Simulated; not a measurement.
The input, for the program:

```yaml
crystal:
  periodic: [false, false, false]
  atoms:
    - {symbol: B, position_ang: [0.000000, 0.000000, 0.000000]}
    - {symbol: Ga, position_ang: [0.000000, 0.000000, 1.656000]}
basis:
  gaussian: {orbitals: cc-pVTZ-DK}
magnetization: {spin_polarized: false, initial_magnetization: 2}
correlation: {active_space: {ras: {orbitals: [2, 2, 54], electrons: 6, max_holes: 2, max_particles: 2}, fixed_orbitals: true}}
frozen_core: true
output: {forces: true}
```

```sh
$ dft run in.yaml --threads 1 --pin off --events-out ev --progress --plain --max-ram 2393MiB
```

Question: How does this run end?

Answer: Refused. The input was made wrong on purpose (unknown input key), so the run isn't a sound calculation of what was asked.
```
Error: YAML parse error: error: line 10 column 1: unknown field `frozen_core`, expected one of crystal, accuracy, basis, kpoints, hamiltonian, magnetization, projection, total_charge, correlation, batch, efield, external_charges, scf, relax, neb, saddle, md, ramp, phonons, dielectric, real_time, elastic, magnetic_configurations, gw, evaluate, workflow, output, checkpoint, execution
  --> <input>:10:1
   |
 8 | magnetization: {spin_polarized: false, initial_magnetization: 2}
 9 | correlation: {active_space: {ras: {orbitals: [2, 2, 54], electron…
10 | frozen_core: true
   | ^ unknown field `frozen_core`, expected one of crystal, accuracy, basis, kpoints, hamiltonian, magnetization, projection, total_charge, correlation, batch, efield, external_charges, scf, relax, neb, saddle, md, ramp, phonons, dielectric, real_time, elastic, magnetic_configurations, gw, evaluate, workflow, output, checkpoint, execution
11 | output: {forces: true}
   |
```

Timing: the run behind this (2 atoms in its input) lasted 0.03 s of wall time on one thread of Arm Neoverse V2. The host was shared with other jobs. The program was a development build.
